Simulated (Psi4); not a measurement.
# C3H7F (1-fluoropropane): a chain of runs

We compute a structure relaxation (MP2/6-31G**), then vibrational wavenumbers of C3H7F (1-fluoropropane). 

Program for the calculation: Psi4 1.11.

## (1) The system as given

The species is C3H7F (11 atoms), meant as a singlet with charge 0. As SMILES, `CCCF`. All atoms were displaced at random from a relaxed shape. The run starts from this shape.

Bond lengths: C1–C2 1.449 Å, C2–C3 1.617 Å, C3–F4 1.415 Å, C1–H5 1.150 Å, C1–H6 1.144 Å, C1–H7 1.079 Å, C2–H8 1.088 Å, C2–H9 1.102 Å, C3–H10 1.046 Å, C3–H11 1.025 Å. Some angles: C1–C2–C3 112.8°, C2–C3–F4 105.9°, C1–C2–H8 116.9°, C1–C2–H9 116.1°, C3–C2–H8 103.9°, C3–C2–H9 102.6°, C2–C1–H5 109.5°, C2–C1–H6 111.6°, C2–C1–H7 115.0°, C2–C3–H10 112.2°.

## (2) A geometry optimisation at MP2/6-31G(d,p) (density fitting, density fitting for correlation, Cartesian functions) (run 1)

input.dat reads:

```
memory 1.6 GB

molecule {
  0 1
  C     -0.50515214     2.37822222    -0.30630382
  C      0.87580113     0.07114819    -0.82788902
  C     -0.00268719    -2.25958332     0.94127069
  F     -2.56869716    -2.71091795     0.33561536
  H     -2.62804023     2.04295457    -0.63107026
  H      0.19423361     4.01736688    -1.52892072
  H     -0.37436797     3.04417682     1.61736935
  H      0.74054398    -0.68151650    -2.73687523
  H      2.93111262     0.14010429    -0.50377831
  H      0.09081079    -1.81465297     2.86555424
  H      1.03200022    -3.82045175     0.44383053
  units au
}

set {
  basis 6-31G**
  reference rhf
  geom_maxiter 60
  freeze_core true
}

E, wfn = optimize("mp2", return_wfn=True)
```

Run with:

```console
$ psi4 input.dat output.dat -n 1
```

output.dat:

```text
[...]
  Running in c1 symmetry.
[...]
  Nuclear repulsion =  129.874776529914470
[...]
  Multiplicity = 1
[...]
  Nalpha       = 17
  Nbeta        = 17
[...]
    Number of basis functions: 95
[...]
   @DF-RHF iter   1:  -217.01977129329237   -7.99760e-01   3.91246e-03 DIIS/ADIIS
[...]
   @DF-RHF iter  10:  -217.12300946348705   -1.36424e-12   3.91214e-11 DIIS
[...]
    Orbital Energies [Eh]
    ---------------------
    Doubly Occupied:
       1A    -26.264530     2A    -11.303671     3A    -11.228970
       4A    -11.215764     5A     -1.565677     6A     -1.066092
       7A     -0.934887     8A     -0.816636     9A     -0.689351
      10A     -0.685752    11A     -0.642702    12A     -0.598522
      13A     -0.565278    14A     -0.536883    15A     -0.495575
      16A     -0.481772    17A     -0.479822
[...]
  @DF-RHF Final Energy:  -217.12300946348705
   => Energetics <=
    Nuclear Repulsion Energy =            130.8129070652952066
    One-Electron Energy =                -556.7280646722903157
    Two-Electron Energy =                 208.7921481435080295
    Total Energy =                       -217.1230094634870511
[...]
 Multipole Moments:
 ------------------------------------------------------------------------------------
     Multipole            Electronic (a.u.)      Nuclear  (a.u.)        Total (a.u.)
 ------------------------------------------------------------------------------------
 L = 1.  Multiply by 2.5417464519 to convert [e a0] to [Debye]
 Dipole X            :         -3.5947582            4.3520931            0.7573349
 Dipole Y            :         -4.7618008            4.9558783            0.1940775
 Dipole Z            :          0.6258605           -0.5436687            0.0821918
 Magnitude           :                                                    0.7861156
[...]
  -Total Gradient:
     Atom            X                  Y                   Z
    ------   -----------------  -----------------  -----------------
       1       -0.000067780110     0.000080655067    -0.000026859763
       2        0.000086244561    -0.000026582555    -0.000066348604
       3       -0.000016460103    -0.000098807552     0.000078417518
       4        0.000040382818    -0.000008021432     0.000013901337
       5        0.000058886372     0.000006570889    -0.000012772790
       6        0.000002958709    -0.000016588984     0.000038928053
       7       -0.000011596162    -0.000034167159    -0.000012123571
       8       -0.000039248682     0.000013814096     0.000048940677
       9       -0.000001152810     0.000024485147    -0.000009413961
      10       -0.000014445400     0.000030599652    -0.000031325064
      11       -0.000037789193     0.000028042831    -0.000021343832
[...]
```

The script printed:

```text
Optimizer: Optimization complete!
```

It took 27 s on 1 thread of AMD EPYC 7B13 (Zen 3), shared host; peak memory 0.29 GiB.

Steps, from the record of the run:

| step | energy from the first frame kept (eV) | largest force (eV/Å) |
| --- | --- | --- |
| 0 | 0.0000 | 4.8676 |
| 1 | -0.4831 | 1.5283 |
| 2 | -0.5278 | 0.2916 |
| 3 | -0.5303 | 0.0881 |
| 4 | -0.5305 | 0.0167 |
| 5 | -0.5305 | 0.0053 |
| 6 | -0.5305 | 0.0065 |

After the run. Bond lengths: C1–C2 1.523 Å, C2–C3 1.512 Å, C3–F4 1.401 Å, C1–H5 1.087 Å, C1–H6 1.088 Å, C1–H7 1.090 Å, C2–H8 1.091 Å, C2–H9 1.093 Å, C3–H10 1.092 Å, C3–H11 1.091 Å. Some angles: C1–C2–C3 112.2°, C2–C3–F4 109.4°, C1–C2–H8 110.2°, C1–C2–H9 110.7°, C3–C2–H8 108.5°, C3–C2–H9 108.1°, C2–C1–H5 110.1°, C2–C1–H6 111.2°, C2–C1–H7 110.8°, C2–C3–H10 111.1°.

## (3) Vibrational wavenumbers at MP2/6-31G(d,p) (density fitting, density fitting for correlation, Cartesian functions) (run 2)

c3h7f.xyz reads:

```xyz
11
C3H7F
C     -0.289979     1.256871    -0.162202
C      0.483817    -0.030674    -0.414895
C     -0.003615    -1.169739     0.451063
F     -1.359476    -1.404573     0.190310
H     -1.348545     1.100960    -0.355192
H      0.062983     2.061406    -0.804652
H     -0.178840     1.578383     0.873509
H      0.390366    -0.327003    -1.460650
H      1.548541     0.114549    -0.217481
H      0.093043    -0.927379     1.511491
H      0.540454    -2.093120     0.247711
```

run.py reads:

```python
import psi4

psi4.set_memory(1600000000)
psi4.set_num_threads(1)
psi4.set_output_file('run.log', False)

with open('c3h7f.xyz') as f:
    atoms = ''.join(f.readlines()[2:])
m = psi4.geometry('0 1\n' + atoms + 'symmetry c1')

psi4.set_options({
    'basis': '6-31G**',
    'reference': 'rhf',
    't': 600.0,
    'freeze_core': 'true',
    'rotational_symmetry_number': 1,
})

e_tot = psi4.frequencies('mp2')
print(f'mp2 energy: {e_tot:.10f} Eh')
for k, v in sorted(psi4.core.scalar_variables().items()):
    print(f'{k:45s} {v:18.10f}')
```

Run with:

```console
$ python run.py
```

run.log:

```text
[...]
  Running in c1 symmetry.
[...]
  Nuclear repulsion =  130.823138630718944
[...]
  Multiplicity = 1
[...]
  Nalpha       = 17
  Nbeta        = 17
[...]
    Number of basis functions: 95
[...]
   @DF-RHF iter   1:  -217.04128329317686   -7.49001e-01   3.88990e-03 ADIIS/DIIS
[...]
   @DF-RHF iter  14:  -217.12298576973970    5.68434e-13   5.96950e-11 DIIS
[...]
  @DF-RHF Final Energy:  -217.12298576973970
   => Energetics <=
    Nuclear Repulsion Energy =            130.8040112932731915
    One-Electron Energy =                -556.7107899817519865
    Two-Electron Energy =                 208.7837929187390671
    Total Energy =                       -217.1229857697396994
[...]
  -Total Gradient:
     Atom            X                  Y                   Z
    ------   -----------------  -----------------  -----------------
       1       -0.000075392513     0.000067274724    -0.000014997320
       2        0.000119788199    -0.000117556227    -0.000150209718
       3       -0.000164170437    -0.000130288321    -0.000755983880
       4        0.000036959030    -0.000041939881    -0.000007223612
       5        0.000058532895     0.000007556876    -0.000012642029
       6        0.000005538867    -0.000020435088     0.000038813296
       7       -0.000012882462    -0.000031586715    -0.000011862590
       8       -0.000029714205     0.000028417614     0.000041171405
       9       -0.000000561616     0.000028068127    -0.000010523159
      10        0.000004650917     0.000359539214     0.001160983498
      11        0.000057251330    -0.000149050321    -0.000277525890
[...]
  ==> Harmonic Vibrational Analysis <==
[...]
  Freq [cm^-1]                 151.0942            237.1946            326.0407
[...]
  IR activ [km/mol]             3.1613              2.5808              1.4291
[...]
  Freq [cm^-1]                 492.6515            793.5409            912.1751
[...]
  IR activ [km/mol]             5.2355              0.8914              4.8249
[...]
  Freq [cm^-1]                1479.3190           1536.5619           1556.9297
[...]
  IR activ [km/mol]            16.2223              1.1948              5.2043
[...]
  Freq [cm^-1]                1570.8499           1580.8318           3126.3815
[...]
  IR activ [km/mol]             5.7930              0.4593             40.7256
[...]
  Freq [cm^-1]                3133.7173           3135.1475           3185.9510
[...]
  IR activ [km/mol]            42.9890             23.4706             24.9091
[...]
  Freq [cm^-1]                3197.9106           3226.1294           3247.0312
[...]
  IR activ [km/mol]            63.4737             63.7103             34.6103
[...]
  Total E_0, Enthalpy at 0 [K]                                                         -217.63147720 [Eh]
[...]
  Total H, Enthalpy at  600.00 [K]                                                     -217.61362584 [Eh]
[...]
  Total G, Gibbs energy at  600.00 [K]                                                 -217.69664433 [Eh]
[...]
```

Standard output:

```text
Warning: used thermodynamics relations inappropriate for low-frequency modes: ['151.0942' '237.1946' '326.0407' '492.6515']
mp2 energy: -217.7315081842 Eh
CURRENT CORRELATION ENERGY                         -0.6084987321
CURRENT ENERGY                                   -217.7315081842
CURRENT REFERENCE ENERGY                         -217.1230094521
CUSTOM SCS-MP2 CORRELATION ENERGY                  -0.6058018518
CUSTOM SCS-MP2 TOTAL ENERGY                      -217.7288113039
DD SOLVATION ENERGY                                 0.0000000000
ENTHALPY                                         -217.6136258448
ENTHALPY CORRECTION                                 0.1178823394
FINDIF NUMBER                                      61.0000000000
GIBBS FREE ENERGY                                -217.6966443294
GIBBS FREE ENERGY CORRECTION                        0.0348638548
HF KINETIC ENERGY                                 216.8089842401
HF POTENTIAL ENERGY                              -433.9319936922
HF TOTAL ENERGY                                  -217.1230094521
HF VIRIAL RATIO                                     2.0014483958
MP2 CORRELATION ENERGY                             -0.6084987321
MP2 DOUBLES ENERGY                                 -0.6084987321
MP2 OPPOSITE-SPIN CORRELATION ENERGY               -0.4649641628
MP2 SAME-SPIN CORRELATION ENERGY                   -0.1435345693
MP2 SINGLES ENERGY                                 -0.0000000000
MP2 TOTAL ENERGY                                 -217.7315081842
NUCLEAR REPULSION ENERGY                          130.8129029277
ONE-ELECTRON ENERGY                              -556.7280557351
PCM POLARIZATION ENERGY                             0.0000000000
PE ENERGY                                           0.0000000000
SCF ITERATION ENERGY                             -217.1230094521
SCF ITERATIONS                                     14.0000000000
SCF TOTAL ENERGY                                 -217.1230094521
SCS-MP2 CORRELATION ENERGY                         -0.6058018518
SCS-MP2 TOTAL ENERGY                             -217.7288113039
THERMAL ENERGY                                   -217.6155259311
THERMAL ENERGY CORRECTION                           0.1159822531
TWO-ELECTRON ENERGY                               208.7921433553
ZERO K ENTHALPY                                  -217.6314772026
ZPVE                                                0.1000309816
```

Wall time 3.6 min (1 thread of AMD EPYC 7B13 (Zen 3), shared host); peak memory 0.29 GiB.

## (4) Results

| quantity | value |
| --- | --- |
| run 1, MP2/6-31G**: total energy at the end | -217.73151 Eh |
| run 1, MP2/6-31G**: correlation energy (4 core orbitals frozen) | -608.5 mEh |
| run 2, MP2/6-31G**: correlation energy | -608.5 mEh |
| run 2, MP2/6-31G**: lowest harmonic wavenumber | 151 cm⁻¹ |
| run 2, MP2/6-31G**: highest harmonic wavenumber | 3247 cm⁻¹ |
| run 2, MP2/6-31G**: zero-point energy | 262.6 kJ/mol |
| run 2, MP2/6-31G**: ideal-gas entropy at 600 K (symmetry number 1 as used) | 86.8 cal/(mol K) |

**Reading.** The optimisation (run 1, MP2/6-31G**) took 7 steps and changed the energy by -0.531 eV. All 27 modes (run 2, MP2/6-31G**) are real, so the shape is a minimum at this level.
